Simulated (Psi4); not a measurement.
**CS2 (carbon disulfide): B3LYP/6-31G(d) (Cartesian functions)**

Aim: the energy change on altering one bond length of CS2 (carbon disulfide) at B3LYP/6-31G* (Cartesian functions), from 2 runs. 

Program for the calculation: Psi4 1.11.

**1. Starting point**

The species is CS2 (3 atoms), typed as a singlet with charge 0. As SMILES, `S=C=S`. Geometry: relaxed at PBE0-D4/def2-TZVP.

Bond lengths: S1–C2 1.548 Å, C2–S3 1.548 Å. Angles: S1–C2–S3 180.0°.

**2. Energy and gradient at B3LYP/6-31G(d) (Cartesian functions)**

The input, input.dat:

```
memory 1.6 GB

molecule system {
  0 1
  S      1.357000    -0.156000     0.729100
  C      0.000000     0.000000     0.000000
  S     -1.357000     0.156000    -0.729100
  symmetry c1
  no_reorient
  no_com
}

set {
  basis                6-31G*
  puream               false
  e_convergence        1e-09
  d_convergence        1e-08
  scf_type             pk
  dft_radial_points    99
  dft_spherical_points 590
}

gradient("b3lyp")
```

Command:

```
$ psi4 -i input.dat -o output.dat -n 1
```

output.dat:

```text
Psi4 1.11 release

gradient() will perform analytic gradient computation.

   => Loading Basis Set <=

    Name: 6-31G*
    Role: ORBITAL
    Keyword: BASIS

         ---------------------------------------------------------
                                   SCF
                              RKS Reference
                        1 Threads,   1525 MiB Core
         ---------------------------------------------------------

  ==> Geometry <==

    Molecular point group: c1
    Full point group: D_inf_h

    Geometry (in Angstrom), charge = 0, multiplicity = 1:

[... 89 lines left out ...]
    Weights Tolerance      =       1.00E-15
[... 51 lines left out ...]
   @RKS iter   2:  -834.29187457531680    1.19290e-01   1.07889e-02 ADIIS/DIIS
[... 3 lines left out ...]
   @RKS iter   6:  -834.48842334840663   -2.13266e-06   7.17940e-06 DIIS
[... 3 lines left out ...]
  Energy and wave function converged.
[... 39 lines left out ...]
    One-Electron Energy =               -1367.8232010758583783
[... 3 lines left out ...]
    VV10 Nonlocal Energy =                  0.0000000000000000
[... 17 lines left out ...]
 Dipole Z            :          0.0000000            0.0000000            0.0000000
[... 70 lines left out ...]
   => Correlation Functionals <=

    0.1900   Vosko, Wilk & Nusair (VWN5_RPA)
    0.8100   Lee, Yang & Parr

   => LibXC Density Thresholds  <==

    XC_HYB_GGA_XC_B3LYP:  1.00E-15

   => Molecular Quadrature <=

    Radial Scheme          =       TREUTLER
    Pruning Scheme         =           NONE
    Nuclear Scheme         =       TREUTLER

    Blocking Scheme        =         OCTREE
    BS radius alpha        =              1
    Pruning alpha          =              1
    Radial Points          =             99
    Spherical Points       =            590
    Total Points           =         160872
    Total Blocks           =           1264
    Max Points             =            256
    Max Functions          =             52
    Weights Tolerance      =       1.00E-15

  -Total Gradient:
     Atom            X                  Y                   Z
    ------   -----------------  -----------------  -----------------
       1       -0.014058183011     0.001616121258    -0.007553294940
       2       -0.000000000002     0.000000000000    -0.000000000001
       3        0.014058183013    -0.001616121258     0.007553294941

	total time  =          1 seconds =       0.02 minutes

    Psi4 run time: 0:00:02.83
```

It took 3.6 s on 1 thread of AMD EPYC 9R45 (Zen 5), shared host; peak memory 0.43 GiB.

**3. The distorted shape at the same level**

The input, job.json:

```json
{
  "schema_name": "qcschema_input",
  "schema_version": 1,
  "molecule": {
    "schema_name": "qcschema_molecule",
    "schema_version": 2,
    "symbols": ["S", "C", "S"],
    "geometry": [2.94901777, -0.33901687, 1.58447299, 0.0, 0.0, 0.0, -2.56435835, 0.29479728, -1.37779932],
    "molecular_charge": 0,
    "molecular_multiplicity": 1,
    "fix_symmetry": "c1",
    "fix_com": true,
    "fix_orientation": true
  },
  "driver": "gradient",
  "model": {
    "method": "b3lyp",
    "basis": "6-31G*"
  },
  "keywords": {
    "puream": false,
    "e_convergence": 1e-09,
    "d_convergence": 1e-08,
    "scf_type": "pk",
    "dft_radial_points": 99,
    "dft_spherical_points": 590,
    "scf_properties": ["QUADRUPOLE", "DIPOLE", "WIBERG_LOWDIN_INDICES"]
  }
}
```

Command:

```
$ psi4 --qcschema job.json -n 1 --memory 1600MB
```

stdout:

```text
Psi4 1.11 release

gradient() will perform analytic gradient computation.

   => Loading Basis Set <=

    Name: 6-31G*
    Role: ORBITAL
    Keyword: BASIS

         ---------------------------------------------------------
                                   SCF
                              RKS Reference
                        1 Threads,   1525 MiB Core
         ---------------------------------------------------------

  ==> Geometry <==

    Molecular point group: c1
    Full point group: C_inf_v

    Geometry (in Bohr), charge = 0, multiplicity = 1:

[... 139 lines left out ...]
   @RKS iter SAD:  -834.07181101275648   -8.34072e+02   0.00000e+00
[... 3 lines left out ...]
   @RKS iter   4:  -834.45905999178069   -1.62744e-02   7.32487e-04 DIIS/ADIIS
[... 3 lines left out ...]
   @RKS iter   8:  -834.46018287923891   -7.82279e-08   1.14057e-06 DIIS
[... 3 lines left out ...]
  Energy and wave function converged.
[... 39 lines left out ...]
    One-Electron Energy =               -1353.0300529178518900
[... 3 lines left out ...]
    VV10 Nonlocal Energy =                  0.0000000000000000
[... 17 lines left out ...]
 Dipole Z            :         -3.5546845            3.3067787           -0.2479058
[... 95 lines left out ...]
   => Correlation Functionals <=

    0.1900   Vosko, Wilk & Nusair (VWN5_RPA)
    0.8100   Lee, Yang & Parr

   => LibXC Density Thresholds  <==

    XC_HYB_GGA_XC_B3LYP:  1.00E-15

   => Molecular Quadrature <=

    Radial Scheme          =       TREUTLER
    Pruning Scheme         =           NONE
    Nuclear Scheme         =       TREUTLER

    Blocking Scheme        =         OCTREE
    BS radius alpha        =              1
    Pruning alpha          =              1
    Radial Points          =             99
    Spherical Points       =            590
    Total Points           =         161053
    Total Blocks           =           1249
    Max Points             =            256
    Max Functions          =             51
    Weights Tolerance      =       1.00E-15

  -Total Gradient:
     Atom            X                  Y                   Z
    ------   -----------------  -----------------  -----------------
       1        0.099218477127    -0.011406075786     0.053308941709
       2       -0.099227345370     0.011407088498    -0.053313714066
       3        0.000007993085    -0.000000912104     0.000004302133

	total time  =          1 seconds =       0.02 minutes

    Psi4 run time: 0:00:03.31
```

The result, in JSON:

```text
{
 "driver": "gradient",
 "model": {
  "method": "b3lyp",
  "basis": "6-31G*"
 },
 "success": true,
 "return_result": [0.09921847712740048, -0.01140607578608379, 0.05330894170925615, -0.09922734537001762, 0.011407088498407573, -0.05331371406562983, 7.993085264779154e-06, -9.121041136816999e-07, 4.302132767419753e-06],
 "properties": {
  "calcinfo_nbasis": 53,
  "calcinfo_nmo": 53,
  "calcinfo_nalpha": 19,
  "calcinfo_nbeta": 19,
  "calcinfo_natom": 3,
  "nuclear_repulsion_energy": 102.03454073684738,
  "return_energy": -834.4601828819293,
  "return_gradient": [0.09921847712740048, -0.01140607578608379, 0.05330894170925615, -0.09922734537001762, 0.011407088498407573, -0.05331371406562983, 7.993085264779154e-06, -9.121041136816999e-07, 4.302132767419753e-06],
  "scf_one_electron_energy": -1353.030052917852,
  "scf_two_electron_energy": 462.17261796506955,
  "scf_xc_energy": -45.637288665994284,
  "scf_dipole_moment": [-0.46140187986216663, 0.0530424899500459, -0.24790578548534592],
  "scf_total_energy": -834.4601828819293,
  "scf_total_gradient": [0.09921847712740048, -0.01140607578608379, 0.05330894170925615, -0.09922734537001762, 0.011407088498407573, -0.05331371406562983, 7.993085264779154e-06, -9.121041136816999e-07, 4.302132767419753e-06],
  "scf_iterations": 11
 }
}
```

It took 4.2 s on 1 thread of AMD EPYC 9R45 (Zen 5), shared host; peak memory 0.43 GiB.

**4. Results**

Level: B3LYP/6-31G* (Cartesian functions).

| quantity | value |
| --- | --- |
| first shape: total energy | -834.48842 Eh |
| first shape: dipole moment | 0.00 D |
| first shape: HOMO energy | -7.55 eV |
| first shape: LUMO energy | -1.96 eV |
| first shape: HOMO–LUMO gap | 5.59 eV |
| first shape: largest force on an atom | 0.825 eV/Å |
| distorted shape: total energy | -834.46018 Eh |
| distorted shape: dipole moment | 1.34 D |
| distorted shape: HOMO energy | -7.42 eV |
| distorted shape: LUMO energy | -2.54 eV |
| distorted shape: HOMO–LUMO gap | 4.88 eV |
| distorted shape: largest force on an atom | 5.822 eV/Å |
| energy change with the S1–C2 bond stretched from 1.548 to 1.781 Å | 0.768 eV |

With the S1–C2 bond stretched from 1.548 to 1.781 Å the energy rises by 0.77 eV (74.1 kJ/mol). The first shape isn't relaxed at this level, so the change isn't measured from a minimum. The largest force (first shape) is 0.82 eV/Å: the shape isn't a stationary point for this species at this level.
